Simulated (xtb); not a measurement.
xtb input:

```bash
xtb mol.xyz --gfn 1 --sp --chrg 0 --uhf 1
```
mol.xyz:
```
3

Al    -0.00224844     0.48080362     0.00489246
F      1.43233011    -0.34050959    -0.00814095
F     -1.42908236    -0.35398453     0.00107407
```

**Question.** What final total energy does it print?

**Answer.** -11.66946 Eh (GFN1-xTB).
